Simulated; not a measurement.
# Nudged elastic band run: CH₂S

Input file:

```yaml
crystal:
  periodic: [false, false, false]
  atoms:
    - { symbol: C, position_ang: [-0.080111, -0.047755, -0.044258] }
    - { symbol: S, position_ang: [1.337126, 0.445364, 0.548312] }
    - { symbol: H, position_ang: [-0.970247, -0.191243, 0.589388] }
    - { symbol: H, position_ang: [-0.231268, -0.266666, -1.113742] }
basis:
  gaussian: { orbitals: def2-SVP }
hamiltonian:
  xc: b3lyp
neb:
  order_check: false
  images: 7
  f_tol: 0.05
  max_iterations: 60
  initial_path: linear
  final_atoms:
    - { symbol: C, position_ang: [-0.78496838, -0.20532316, 0.19125807] }
    - { symbol: S, position_ang: [0.81039126, 0.19524929, -0.07624655] }
    - { symbol: H, position_ang: [-0.87317929, -0.04788995, 1.29309185] }
    - { symbol: H, position_ang: [0.90325642, -0.00233617, -1.42840337] }
```

Command:

```bash
$ dft run input.yaml --threads 1 --pin off --max-ram 2048MiB --backend cpu --events-out ev --progress --plain --runs-dir out
```

Output, in part (warnings, iteration lines, the closing report on the highest movable image, with atoms numbered from 0):

```
NEB end point (image 0): max|allowed force component| = 4.009e-3 eV/Å (the criterion of neb.relax_end_points is 1.000e-2)
NEB end point (image 8): max|allowed force component| = 1.267e-3 eV/Å (the criterion of neb.relax_end_points is 1.000e-2)
NEB iter   1: max|band force component| = 7.148e0 eV/Å  barrier→ = 4.4086 eV  barrier← = 2.3432 eV  Δτ_max = 0.1346 Å  (212 SCF iters)
NEB iter   2: max|band force component| = 2.234e0 eV/Å  barrier→ = 3.5472 eV  barrier← = 1.4818 eV  Δτ_max = 0.0703 Å  (185 SCF iters)
NEB iter   3: max|band force component| = 1.069e0 eV/Å  barrier→ = 3.4407 eV  barrier← = 1.3753 eV  Δτ_max = 0.0371 Å  (170 SCF iters)
NEB iter   4: max|band force component| = 1.567e0 eV/Å  barrier→ = 3.4284 eV  barrier← = 1.3630 eV  CI = image 4  Δτ_max = 0.0605 Å  (166 SCF iters)
NEB iter   5: max|band force component| = 6.455e-1 eV/Å  barrier→ = 3.5346 eV  barrier← = 1.4692 eV  CI = image 4  Δτ_max = 0.0160 Å  (172 SCF iters)
NEB iter   6: max|band force component| = 1.740e-1 eV/Å  barrier→ = 3.5376 eV  barrier← = 1.4722 eV  CI = image 4  Δτ_max = 0.0037 Å  (161 SCF iters)
NEB iter   7: max|band force component| = 2.990e-2 eV/Å  barrier→ = 3.5374 eV  barrier← = 1.4720 eV  CI = image 4  Δτ_max = 0.0000 Å  (307 SCF iters)
Total energy: -11896.65183280 eV, -437.1938910152 hartree
Atom 0 at    -0.503398    -0.154020     0.026857 Å, force     0.021341     0.007330     0.008344 eV/Å
Atom 1 at     1.151720     0.309659     0.040233 Å, force    -0.026471    -0.009775    -0.014490 eV/Å
Atom 2 at    -0.974916    -0.118872     1.034978 Å, force    -0.005278    -0.001582    -0.000667 eV/Å
Atom 3 at     0.382093    -0.097067    -1.122369 Å, force     0.010408     0.004028     0.006813 eV/Å
Dipole moment:     0.142266     0.058095     0.111511 e Å
```

The run converged. Neighbouring images differ by up to 1.4 eV, so the band resolves the path poorly. Another band between the same ends (7 images) ends at a top of the same energy, where a vibrational analysis finds 1 clearly imaginary mode. The orbitals stay closed-shell, which can raise the energy where a bond breaks towards radicals; this wasn't checked here.

Final band (atoms are numbered from 1 in the order of the input):

```tsv
image	path coordinate (Å)	energy (kcal/mol)	C1–H4 (Å)	S2–H4 (Å)
0	0.00	0.0	1.10	2.39
1	0.26	8.3	1.09	2.15
2	0.53	32.6	1.12	1.90
3	0.79	65.1	1.23	1.65
4	1.05	81.6	1.45	1.45
5	1.26	73.8	1.68	1.36
6	1.47	60.8	1.91	1.34
7	1.69	51.0	2.13	1.35
8	1.90	47.6	2.35	1.37
```

Run time: 35 s on 1 thread of Arm Neoverse V1, with other jobs on the host, peak memory 0.085 GiB.
